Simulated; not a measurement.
Input for the program: R-B97M-V/def2-TZVPPD on SiH4 (SMILES [SiH4]) with ghost functions. Files ending in .json are basis or fitting sets from the Basis Set Exchange.

Input:
```yaml
crystal:
  periodic: [false, false, false]
  atoms:
    - {symbol: Si, position_ang: [0.14233455, 0.04488763, -0.03849590]}
    - {symbol: H, position_ang: [1.28925140, -0.85688103, 0.19584535]}
    - {symbol: H, position_ang: [0.23097372, 1.21991516, 0.85687301]}
    - {symbol: H, position_ang: [-1.12633037, -0.67199949, 0.21983356]}
    - {symbol: H, position_ang: [0.15633337, 0.50878878, -1.44607821]}
basis:
  gaussian:
    orbitals: def2-TZVPPD.json
    ghost_atoms:
      - {symbol: C, position_ang: [-1.92127765, 0.35523479, 3.33690883]}
      - {symbol: I, position_ang: [-0.27238339, -0.95017105, 3.80882752]}
      - {symbol: H, position_ang: [-2.50357481, -0.12974691, 2.56225104]}
      - {symbol: H, position_ang: [-2.49789993, 0.49074389, 4.24442621]}
      - {symbol: H, position_ang: [-1.50046254, 1.29077138, 2.98747393]}
hamiltonian:
  xc: {name: B97M-V}
scf: {lower_state_search: off}
```

The head of its log:

```
WARN dft: RAYON_NUM_THREADS=2 ignored (pool sized by the plan → 2); use --threads N
Functional definition: B97M-V
these checks for a lower state are left out or cut short: stability, starts, cluster_reference, orbital_swaps, neighbouring_geometries, increment
integrals: 0.21 GiB planned
1191 factors; their error is unknown
mean field: 1.43 GiB planned
mean field evaluation 1: about -7940.0358 eV, gradient 1.1e1 eV
mean field evaluation 2: about -7940.4682 eV, gradient 6.1e0 eV
```

**Question.** Give the final energy of this run.

**Answer.** -291.8113 hartree.
